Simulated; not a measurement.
Band gap of SrMoO₄ (I4₁/a, No. 88) at several levels of theory

No measured value is used here.

```tsv
level (code)	value (eV)	cell (Å³/atom)
LDA	3.71	13.71
PBEsol	3.72	14.36
r²SCAN	4.17	14.63
r²SCAN-D4	4.16	14.47
r²SCAN+rVV10	4.14	14.37
```

Computed values are for a static lattice. Levels without +SOC have no spin–orbit coupling; where heavier elements are present it shifts gaps, mostly down, and can invert bands.  LDA, PBEsol, r²SCAN, r²SCAN-D4, r²SCAN+rVV10: the gap is read on the k mesh or supercell of the run alone and can be too large. Each level is taken at its own relaxed cell. The program's density-functional and Hartree–Fock values are scalar-relativistic unless marked +SOC, with PAW data made under PBE.

The program is an electronic-structure code.
